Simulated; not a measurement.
Other settings, tried on the cluster C4H⁺ (the lowest singlet isomer of a short search).

```yaml
crystal:
  periodic: [false, false, false]
  atoms:
    - {symbol: C, position_ang: [0.751283, 1.220134, 0.874186]}
    - {symbol: C, position_ang: [0.745965, -0.197787, 0.431680]}
    - {symbol: C, position_ang: [-0.375865, 0.800354, 0.002722]}
    - {symbol: C, position_ang: [-0.316990, -0.515784, -0.371172]}
    - {symbol: H, position_ang: [-0.804394, -1.306916, -0.937406]}
basis:
  gaussian: {orbitals: "6-31G*", nuclear_model: gaussian}
total_charge: 1
hamiltonian: {xc: {name: wB97X}}
accuracy: high
scf: {omitted_lower_state_checks: [starts]}
output: {forces: true}
```

```sh
$ dft run in.yaml --threads 4 --pin off --events-out ev --progress --plain --max-ram 3916MiB
```

Shortened log:

```
Functional definition: wB97X
1413 factors; integrals over basis functions are off by at most 2.9e-9 eV
241 factors; integrals over basis functions are off by at most 1.8e-9 eV
mean field evaluation 1: about -4144.1566 eV, gradient 2.1e1 eV
mean field evaluation 2: about -4145.0839 eV, gradient 9.6e0 eV
mean field evaluation 4: about -4145.2978 eV, gradient 6.1e-1 eV
mean field evaluation 8: about -4145.3087 eV, gradient 3.0e-2 eV
mean field evaluation 16: about -4145.3087 eV, gradient 7.7e-5 eV
mean field -4145.30868174 eV, -152.3372842628 hartree, gradient 1.3e-8 eV, S^2 0.000000; 0 other end points of the search recorded, 0 dependent functions left out
reference -4145.30868013 eV, -152.3372842036 hartree; 12, 12 occupied and 50, 50 virtual orbitals, 1413 factors
Total energy: -4145.30868013 eV, -152.3372842036 hartree
Atom 0 at     0.751283     1.220134     0.874186 Å, force     0.091837     0.151108     0.112899 eV/Å
Atom 1 at     0.745965    -0.197787     0.431680 Å, force    -0.337264     0.289882    -0.141660 eV/Å
Atom 2 at    -0.375865     0.800354     0.002722 Å, force     0.332315    -0.306234     0.114258 eV/Å
Atom 3 at    -0.316990    -0.515784    -0.371172 Å, force    -0.079485    -0.118715    -0.067568 eV/Å
Atom 4 at    -0.804394    -1.306916    -0.937406 Å, force    -0.007404    -0.016040    -0.017929 eV/Å
Dipole moment:    -0.322942    -0.524348    -0.375684 e Å
Checks for a lower state left out: starts
```

Run time 3.9 s (4 threads of Arm Neoverse V1 on a shared host).

The 6-31G sets use Cartesian d functions. The restricted singlet is unstable towards broken spin symmetry at other levels; at RKS ωB97X/6-31G* this wasn't settled.

The dipole of an ion depends on the origin.
